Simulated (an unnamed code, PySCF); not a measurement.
Wanted: the gas-phase enthalpy of formation of CCC=O at 298 K. Reaction (SMILES): CCC=O + 2 C (CH4) -> C=O (CH2O) [formaldehyde] + 2 CC (C2H6); bond separation energy.

Each molecule is optimised on its own at B3LYP-D3(BJ)/def2-TZVP (unnamed code), one conformer each, not searched for the lowest. Cores are frozen in the correlated levels unless marked. Open shells are spin-unrestricted. Spin-orbit coupling is left out. No relativistic terms. CBS(X,Y): correlation extrapolated as X^-3; Hartree-Fock from the larger set. [CCSD(T)-MP2]/basis is that difference in the basis named. Thermal terms are rigid-rotor harmonic-oscillator values from B3LYP-D3(BJ) frequencies (PySCF) at 298.15 K and 1 atm. 1 Eh = 627.5095 kcal/mol. PBE is always shown; the other two functionals were drawn at random. The atomisation route leaves out scalar relativity and anharmonic zero-point terms, the atoms' spin-orbit terms, and in the frozen-core level the core correlation. Atomic data: G2/97 table in ASE.

Tabulated enthalpies of formation of the partners: C (CH4) -17.8 kcal/mol, ATcT 1.112; C=O (CH2O) -26.1 kcal/mol, ATcT 1.112; CC (C2H6) -20.0 kcal/mol, ATcT 1.112. G2/97 and CRC values are older and not checked against later work.

```json
[
 {"level": "PBE/def2-TZVPD (unnamed code)", "computed ΔH of the reaction (kcal/mol)": "14.3", "ΔHf by atomisation and measured atoms (kcal/mol)": "-64.8"},
 {"level": "r2SCAN-D4/def2-TZVPD (unnamed code + dftd4)", "computed ΔH of the reaction (kcal/mol)": "15.8", "ΔHf by atomisation and measured atoms (kcal/mol)": "-45.9"},
 {"level": "wB97X-V/def2-TZVPD (unnamed code)", "computed ΔH of the reaction (kcal/mol)": "14.0", "ΔHf by atomisation and measured atoms (kcal/mol)": "-44.3"},
 {"level": "RI-MP2/CBS(cc-pVTZ,cc-pVQZ)+[CCSD(T)-MP2]/cc-pVTZ (unnamed code)", "computed ΔH of the reaction (kcal/mol)": "13.8", "ΔHf by atomisation and measured atoms (kcal/mol)": "-44.2"}
]
```

### Question
Derive ΔHf from the reaction at each level, and compare how far the levels part by the two routes.

### Answer

The partners sum to -30.5 kcal/mol (products minus other reactants), so ΔHf = (-30.5 - ΔH):
- PBE/def2-TZVPD: -44.8; errors -0.4 by the reaction, -20.4 by atomisation
- r2SCAN-D4/def2-TZVPD: -46.3; errors -1.9 by the reaction, -1.5 by atomisation
- wB97X-V/def2-TZVPD: -44.5; errors -0.1 by the reaction, +0.1 by atomisation
- RI-MP2/CBS(cc-pVTZ,cc-pVQZ)+[CCSD(T)-MP2]/cc-pVTZ: -44.3; errors +0.1 by the reaction, +0.2 by atomisation
All levels span 2.0 kcal/mol by the reaction and 20.6 by atomisation; without PBE they span 2.0 and 1.7. The errors are against the measured -44.4 kcal/mol (CRC Handbook).
